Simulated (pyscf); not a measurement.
Substitution at Si: HO–Si(OH)(OH)–Cl (SMILES O[Si](O)(O)Cl) + H• (SMILES [H]) -> HO–SiH(OH)–OH (SMILES O[SiH](O)O) + Cl• (SMILES [Cl])

Gas phase, doublet surface, charge 0. Bonds broken: Si1–Cl2. Bonds formed: Si1–H9. Optimised with ωB97X-D3(BJ)/def2-SVP in PySCF.

Transition state (Å):

```xyz
9

Si     0.2801    -0.1158     0.5945
Cl     1.2535     0.2568    -1.5582
O      1.4418    -0.9024     1.4590
O     -0.7385     0.8760     1.4405
O     -0.7610    -1.2475     0.0015
H      2.1773    -0.3814     1.7965
H     -1.6432     0.5407     1.4821
H     -0.4115    -1.8588    -0.6544
H      1.1535     1.1787     0.1238
```

One imaginary mode, 226i cm⁻¹; descent along it reached the two sides named, in the forms told below.

| bond | change | reactant side (Å) | saddle | product side |
|---|---|---|---|---|
| Si1–Cl2 | breaks | 2.068 | 2.392 | 2.9 |
| Si1–H9 | forms | 3.8 | 1.631 | 1.548 |

Electronic energies relative to the separated reactants (eV):

```json
[
 {"level": "ωB97X-D3(BJ)/def2-TZVP", "barrier": "0.83", "reaction energy": "+0.92", "reverse barrier": "-0.09"},
 {"level": "PBE/def2-TZVP", "barrier": "0.52", "reaction energy": "+0.94", "reverse barrier": "-0.42"},
 {"level": "r²SCAN/def2-TZVP", "barrier": "0.57", "reaction energy": "+0.93", "reverse barrier": "-0.36"},
 {"level": "B3LYP-D3(BJ)/def2-TZVP", "barrier": "0.60", "reaction energy": "+0.68", "reverse barrier": "-0.08"},
 {"level": "PBE0-D3(BJ)/def2-TZVP", "barrier": "0.69", "reaction energy": "+0.94", "reverse barrier": "-0.25"},
 {"level": "M06-2X/def2-TZVP", "barrier": "0.87", "reaction energy": "+0.89", "reverse barrier": "-0.01"},
 {"level": "ωB97M-D3(BJ)/def2-TZVP", "barrier": "0.83", "reaction energy": "+0.83", "reverse barrier": "0.00"},
 {"level": "HF/def2-TZVP", "barrier": "1.56", "reaction energy": "+0.50", "reverse barrier": "1.07"}
]
```

With ωB97M-D3(BJ)/def2-TZVP energies and thermal terms (ideal gas, 1 atm, RRHO with modes under 100 cm⁻¹ raised to 100, one conformer, R ln 2 for chirality added for HO–SiH(OH)–OH alone and not for the saddle, though that is chiral too, which lowers ΔG but not ΔG‡), in eV:

```tsv
T (K)	ΔH‡	ΔG‡	ΔH	ΔG
298	0.93	1.26	+0.99	+0.92
600	0.88	1.61	+0.95	+0.88
900	0.85	1.98	+0.92	+0.85
1200	0.82	2.37	+0.90	+0.82
```

On the product side the descent ends in a complex, 0.33 eV under the separated species and 0.24 eV under the saddle at ωB97X-D3(BJ)/def2-TZVP. At ωB97X-D3(BJ), B3LYP-D3(BJ), PBE0-D3(BJ), M06-2X the saddle lies under the separated products, which points to a path from their complex (located at ωB97X-D3(BJ) alone), and parting the products costs more than the saddle. At PBE and r²SCAN, too, this geometry lies under the separated products, by 0.42 and 0.36 eV; these are single points on another level's saddle, and without the complex at these two levels they don't tell whether a barrier out of it remains. Abstraction by the radical was not located in this set and often lies lower. One saddle was located; it need not be the lowest between these sides. The angle at the attacked Si is 53° (front-side attack). Left out: orbital degeneracy and the spin-orbit lowering of Cl.
